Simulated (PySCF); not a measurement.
# r2SCAN/STO-3G run of BNH4 (SMILES [H]B([H])N)

Aim: the vertical ionisation energy of BNH4 at r2SCAN/STO-3G, from 2 runs. Input form: a Python script.

Program for the calculation: PySCF 2.14.0.

6 further runs of the same task are left out: 6 set aside as unsound or not needed.

## 1. The system as given

The species is BNH4 (6 atoms), meant as a singlet with charge 0. SMILES: `[H]B([H])N`. The coordinates come from a GFN2-xTB relaxation.

Bond lengths: B1–N4 1.378 Å, B1–H2 1.171 Å, B1–H3 1.171 Å, N4–H5 1.007 Å, N4–H6 1.007 Å. Angles: B1–N4–H5 123.8°, B1–N4–H6 123.7°, H2–B1–N4 118.8°, H3–B1–N4 119.0°, H5–N4–H6 112.5°, H2–B1–H3 122.1°.

## 2. The energy at r2SCAN/STO-3G

The input, input.py:

```python
from pyscf import gto, dft

mol = gto.M(
    atom='''
B      0.341950     0.595150     0.003650
H      1.330110     0.674300     0.627440
H     -0.078600     1.496820    -0.614110
N     -0.345390    -0.598720    -0.003870
H     -1.199300    -0.750580    -0.515060
H     -0.048780    -1.416960     0.501960
''',
    max_memory=1860,
    spin=0,
    basis='sto-3g',
    verbose=3,
)

calc0 = dft.RKS(mol)
calc0.xc = 'r2scan'
calc0.conv_tol = 1e-10
calc0.grids.level = 5
calc0.kernel()
if not calc0.converged:
    calc0 = calc0.newton().run(calc0.mo_coeff, calc0.mo_occ)

energy = calc0.e_tot
print('E = %.10f Eh' % energy)
```

Launch:

```sh
$ OMP_NUM_THREADS=1 python input.py
```

Log:

```text
converged SCF energy = -80.9435919742786
E = -80.9435919743 Eh
```

Wall time 2.3 s (1 thread of Arm Neoverse V2, shared host); peak memory 0.18 GiB.

## 3. The doublet cation at the same level

The input, run.py:

```python
from pyscf import gto, dft

mol = gto.Mole()
mol.atom = '''
B      0.646192     1.124671     0.006898
H      2.513544     1.274242     1.185690
H     -0.148532     2.828580    -1.160500
N     -0.652693    -1.131417    -0.007313
H     -2.266349    -1.418391    -0.973322
H     -0.092181    -2.677666     0.948567
'''
mol.verbose = 3
mol.unit = 'bohr'
mol.max_memory = 1860
mol.charge = 1
mol.spin = 1
mol.basis = 'sto-3g'
mol.build()

myscf = dft.UKS(mol, xc='r2scan')
myscf.grids.level = 5
myscf.conv_tol = 1e-10
myscf.kernel()
if not myscf.converged:
    myscf = myscf.newton().run(myscf.mo_coeff, myscf.mo_occ)

e_tot = myscf.e_tot
print('E(%s) = %.9f' % ('R2SCAN', e_tot))
```

Launch:

```sh
$ OMP_NUM_THREADS=1 python run.py
```

Log:

```text
SCF not converged.
SCF energy = -80.5728549604625 after 50 cycles  <S^2> = 0.75393967  2S+1 = 2.0039358
converged SCF energy = -80.5729395350777  <S^2> = 0.75597423  2S+1 = 2.0059653
E(R2SCAN) = -80.572939535
```

It took 36 s on 1 thread of Arm Neoverse V2, shared host; peak memory 0.49 GiB.

## 4. Results

At r2SCAN/STO-3G:

| quantity | value |
| --- | --- |
| singlet BNH4: total energy | -80.94359 Eh |
| singlet BNH4: dipole moment | 2.27 D |
| singlet BNH4: HOMO energy | -5.35 eV |
| singlet BNH4: LUMO energy | 3.28 eV |
| singlet BNH4: HOMO–LUMO gap | 8.63 eV |
| doublet cation: total energy | -80.57294 Eh |
| doublet cation: HOMO energy (highest over α and β) | -14.92 eV |
| doublet cation: LUMO energy (lowest over α and β) | -14.46 eV |
| doublet cation: ⟨S²⟩ | 0.756 |
| vertical ionisation energy (to the doublet cation) | 10.086 eV |

**Reading.** The vertical ionisation energy comes to 10.09 eV (233 kcal/mol). The negative HOMO energy of the first species, 5.35 eV, lies 4.73 eV below that difference. In a minimal basis such a difference can be off by several eV, whatever the method. Mulliken charges (doublet cation) run from -0.21 on N4 to +0.37 on H5; they depend strongly on the basis.
